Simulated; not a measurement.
Input: A basis named .json is the Basis Set Exchange file of that set.

Input:
```yaml
crystal:
  periodic: [false, false, false]
  atoms:
    - {symbol: Si, position_ang: [-0.00000000, -0.00000000, -0.55379892]}
    - {symbol: O, position_ang: [0.00000000, 0.00000000, 0.96914810]}
basis:
  gaussian:
    orbitals: cc-pV_Q+d_Z.json
hamiltonian:
  xc: pbe
total_charge: 1
magnetization: {spin_polarized: true, initial_magnetization: 1}
correlation: {method: rpa, electrons: outside_noble_gas}
```

Task: Which total energy does the run end on?

Result: -363.96738 Eh (RPA@PBE/cc-pV(Q+d)Z). The basis has 119 functions.
